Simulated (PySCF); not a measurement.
**Core-level binding energies of `Clc1ncns1`**

Species: C2HClN2S.
Z-matrix (Å and degrees, GFN2-xTB geometry), rows numbered from 1:
```
Cl
C   1  1.6801
N   2  1.2931  1  124.72
C   3  1.3443  2  109.22  1   180.00
N   4  1.3015  3  118.83  2    -0.01
S   5  1.6267  4  110.23  3     0.02
H   4  1.0742  3  120.28  2  -179.90
```

Level of theory: delta-SCF UKS SCAN, pcX-2 on the ionised atom, pcseg-1 elsewhere, spin-free X2C in PySCF 2.14.0. These are vertical core ionisation energies against the vacuum level, from separate self-consistent calculations with and without the core hole.

Question: Give the core binding energies atom by atom.

Answer: 
```tsv
atom(s)	environment	level	binding energy (eV)	2p1/2 (eV)	above the level's lowest (eV)	count
Cl1	aryl chlorine	Cl 2p3/2	207.36	209.02	0.00	1
Cl1	aryl chlorine	Cl 1s	2829.97	–	0.00	1
C2	aromatic C–Cl carbon	C 1s	293.85	–	+1.11	1
N3	pyridine-type nitrogen	N 1s	405.57	–	0.00	1
C4	aromatic CH next to a ring nitrogen	C 1s	292.74	–	0.00	1
N5	pyridine-type nitrogen	N 1s	405.57	–	0.00	1
S6	ring sulfur	S 1s	2479.31	–	0.00	1
```

Lowest listed C 1s: C4, bonded to 2 N (aromatic in the SMILES) and H. Highest, 1.11 eV above it: C2, bonded to Cl, N (aromatic in the SMILES) and S (aromatic in the SMILES).

The 2 N 1s values lie within 0.01 eV of each other; Gaussian lines of 0.5 eV full width would blend them into one maximum.

Question: Which effective nuclear charge Zeff reproduces each element's mean 1s value in the hydrogen-like formula E = 13.606 eV × Zeff²?

Answer: C (Z = 6): mean 293.3 eV, Zeff = 4.64, Z − Zeff = 1.36; N (Z = 7): mean 405.6 eV, Zeff = 5.46, Z − Zeff = 1.54; S (Z = 16): mean 2479.3 eV, Zeff = 13.50, Z − Zeff = 2.50; Cl (Z = 17): mean 2830.0 eV, Zeff = 14.42, Z − Zeff = 2.58. Means run over the listed sites, weighted by atom count.

Not every level is listed. The 2p values aren't plain energy differences: one relaxed spin-free 2p hole is combined with a matrix within the shell (ground-state 2p orbital-energy differences and spin–orbit coupling). 2p3/2, the mean of its two sublevels, lies a third of the splitting below the shell's mean and 2p1/2 two thirds above it; the statistical areas are 2:1. 2p1/2 minus 2p3/2 (ligand field included): Cl 1.65 eV. Isolated species at its GFN2-xTB geometry, gas phase.

The PySCF run behind this (7 atoms in its input) took 64 s of wall time on one thread of Arm Neoverse N1, with a peak memory of 0.45 GiB. The host was shared with other jobs, which can slow a run.
